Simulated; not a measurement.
For hcp La (model structure), PBEsol (plane waves, PAW) gives:

```
Item                             Result
------------------------------  -------
equilibrium lattice constant a  3.659 Å
c axis length                   5.974 Å
```

**Question.** What does r²SCAN+rVV10 (PAW) give for the same quantities?

**Answer.** 
- lattice constant a: 3.775 Å (increases by 3.2 %)
- lattice parameter c: 5.988 Å (grows by 0.2 %)

Changes are worked out from the printed values.

Unless a cell is named, each level is at its own relaxed cell (PBEsol 34.63, r²SCAN+rVV10 36.95 Å³/atom).

The program's density-functional and Hartree–Fock values are scalar-relativistic unless marked +SOC, with PAW data made under PBE.

A model structure was made by putting elements into a prototype or built by hand; here it is the simple two-atom hcp cell. Lanthanum's stable phase at ambient conditions is double hcp, which has the same space group but another stacking.
